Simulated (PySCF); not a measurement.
Screening by computed properties: pick the candidate that meets the target.

All species are isolated and taken at one optimised geometry, non-relativistic unless stated; the electronic structure was computed with PySCF and density fitting.

The conformers computed, where there is a choice (atom-mapped SMILES and torsion angles):
- `[CH3:1][S:2][c:3]1[s:4][n:5][n:6][c:7]1[SiH3:8]`: C1–S2–C3–S4 0°
- `[CH2:1]=[CH:2][C@@H:3]1[CH2:4][CH2:5][P@H:6]1=[S:7]`: C1–C2–C3–C4 128°
- `[CH2:1]=[CH:2][C:3](=[CH2:4])[C:5]#[C:6][C:7]#[N:8]`: C1–C2–C3–C4 180°
- `[CH3:1][CH2:2][CH2:3][CH2:4][PH2:5]`: C1–C2–C3–C4 180°, C2–C3–C4–P5 180°, H–P5–C4–C3 -46°, H–P5–C4–C3 46°

(1) Wanted: static isotropic polarisability between 60 au and 110 au (wB97X-D/def2-SVPD) and dipole moment above 5 D (wB97X-D/def2-SVPD), at GFN2-xTB geometries. Which candidate meets both?
A. `Cl[SiH]1[SiH2][SiH2][SiH2]1`
B. `Cc1ncn([SiH3])n1`
C. `CSc1snnc1[SiH3]`
D. `C=C(C)C`
E. `[C-]#[NH+]`
F. `C=C[C@@H]1CC[P@H]1=S`
G. `C=CC(=C)C#CC#N`

(2) Wanted: lowest triplet excitation (Tamm–Dancoff) between 4.7 eV and 5.3 eV (TDA wB97X-D/def2-SVPD) and lowest singlet excitation below 6.5 eV (TDDFT wB97X-D/def2-SVPD), at GFN2-xTB geometries. Which candidate meets both?
A. `C=C[C@@H]1CC[P@H]1=S`
B. `N#Cc1ccccc1`
C. `[C-]#[NH+]`
D. `CC1=NN([SiH3])C=N1`
E. `CC(C)C`
F. `[SiH3]c1c(snn1)SC`
G. `CCCCP`

(3) Wanted: HOMO–LUMO gap above 12 eV (wB97X-D/def2-SVPD) and electronic spatial extent ⟨r²⟩ about the centre of nuclear charge below 950 bohr² (wB97X-D/def2-SVPD), at GFN2-xTB geometries. Which candidate meets both?
A. `Cl[SiH]1[SiH2][SiH2][SiH2]1`
B. `[C-]#[NH+]`
C. `CC1=NN([SiH3])C=N1`
D. `CSc1snnc1[SiH3]`
E. `[P@@H]1([C@H](C=C)CC1)=S`
F. `c1c(C#N)cccc1`
G. `C=C(C)C`

(4) Wanted: HOMO energy above -8.5 eV (wB97X-D/def2-SVPD) and smallest rotational constant below 20 GHz (GFN2-xTB), at GFN2-xTB geometries. Which candidate meets both?
A. `[C-]#[NH+]`
B. `C=C[C@@H]1CC[P@H]1=S`
C. `N#Cc1ccccc1`
D. `Cl[SiH]1[SiH2][SiH2][SiH2]1`
E. `CSc1snnc1[SiH3]`
F. `n1c(ncn1[SiH3])C`

## Answers

(1) G. Computed values:
| species | static isotropic polarisability | dipole moment |
| --- | --- | --- |
| [C-]#[NH+] | 17.3 au | 3.15 D |
| C=C(C)C | 50.8 au | 0.56 D |
| Cc1ncn([SiH3])n1 | 79.1 au | 2.34 D |
| C=CC(=C)C#CC#N | 96.3 au | 5.09 D |
| C=C[C@@H]1CC[P@H]1=S | 102.5 au | 4.73 D |
| CSc1snnc1[SiH3] | 113.7 au | 4.32 D |
| Cl[SiH]1[SiH2][SiH2][SiH2]1 | 128.9 au | 1.55 D |

(2) D. Computed values:
| species | lowest triplet excitation (Tamm–Dancoff) | lowest singlet excitation |
| --- | --- | --- |
| [SiH3]c1c(snn1)SC | 3.36 eV | 4.13 eV |
| N#Cc1ccccc1 | 3.93 eV | 5.32 eV |
| C=C[C@@H]1CC[P@H]1=S | 4.58 eV | 5.58 eV |
| CC1=NN([SiH3])C=N1 | 4.90 eV | 6.28 eV |
| CCCCP | 5.72 eV | 6.63 eV |
| [C-]#[NH+] | 5.95 eV | 8.24 eV |
| CC(C)C | 8.98 eV | 9.16 eV |

(3) B. Computed values:
```csv
species,HOMO–LUMO gap,electronic spatial extent ⟨r²⟩ about the centre of nuclear charge
CSc1snnc1[SiH3],8.71 eV,1630 bohr²
Cl[SiH]1[SiH2][SiH2][SiH2]1,8.93 eV,1439 bohr²
c1c(C#N)cccc1,9.67 eV,904 bohr²
[P@@H]1([C@H](C=C)CC1)=S,9.95 eV,1179 bohr²
CC1=NN([SiH3])C=N1,11.13 eV,1000 bohr²
C=C(C)C,11.31 eV,321 bohr²
[C-]#[NH+],13.44 eV,49 bohr²
```

(4) B. Computed values:
```
                    species  HOMO energy  smallest rotational constant
                 [C-]#[NH+]    -11.06 eV                    46.155 GHz
                N#Cc1ccccc1     -9.61 eV                     1.236 GHz
           n1c(ncn1[SiH3])C     -9.42 eV                     1.184 GHz
Cl[SiH]1[SiH2][SiH2][SiH2]1     -9.25 eV                     0.823 GHz
            CSc1snnc1[SiH3]     -8.63 eV                     0.673 GHz
       C=C[C@@H]1CC[P@H]1=S     -8.44 eV                     1.015 GHz
```

Timing: 10 timed runs behind this (TDDFT wB97X-D/def2-SVPD; inputs of 3 to 16 atoms) needed 0.8 s to 2.2 min of wall time each (median 31 s), on one thread of various Arm Neoverse and Intel Xeon processors (where recorded). Some hosts were shared with other jobs, which can slow a run.
